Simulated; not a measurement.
Input (RPA@PBE/cc-pV(Q+d)Z): A basis named .json is the Basis Set Exchange file of that set.

Input:
```yaml
crystal:
  periodic: [false, false, false]
  atoms:
    - {symbol: O, position_ang: [0.36963845, 0.69252623, -1.55316292]}
    - {symbol: C, position_ang: [0.12783134, 0.25596502, -0.54776687]}
    - {symbol: S, position_ang: [-0.19364496, -0.48553451, 0.89295304]}
    - {symbol: H, position_ang: [-0.62577635, 0.69255211, 1.42465592]}
basis:
  gaussian:
    orbitals: cc-pV_Q+d_Z.json
hamiltonian:
  xc: pbe
total_charge: 1
magnetization: {spin_polarized: false}
correlation: {method: rpa, electrons: outside_noble_gas}
```

Output:

```
Functional definition: PBE
integrals: 0.34 GiB planned
1241 factors; integrals over basis functions are off by at most 1.2e-3 eV
mean field: 0.97 GiB planned
mean field evaluation 1: about -13901.4512 eV, gradient 9.9e1 eV
mean field evaluation 2: about -13901.4512 eV, gradient 9.9e1 eV
mean field evaluation 4: about -13916.9922 eV, gradient 4.0e1 eV
mean field evaluation 8: about -13920.5931 eV, gradient 5.8e-1 eV
mean field evaluation 16: about -13920.5930 eV, gradient 4.8e-4 eV
mean field evaluation 32: about -13801.0714 eV, gradient 1.2e2 eV
mean field -13920.59301247 eV, -511.5723574914 hartree, gradient 1.0e-6 eV, S^2 0.000000; 2 other end points of the search recorded, 0 dependent functions left out
7 core orbitals not correlated
reference -13893.21235296 eV, -510.5661368137 hartree; 8, 8 occupied and 189, 189 virtual orbitals, 1241 factors
Total energy: -13918.21145382 eV, -511.4848368254 hartree
```
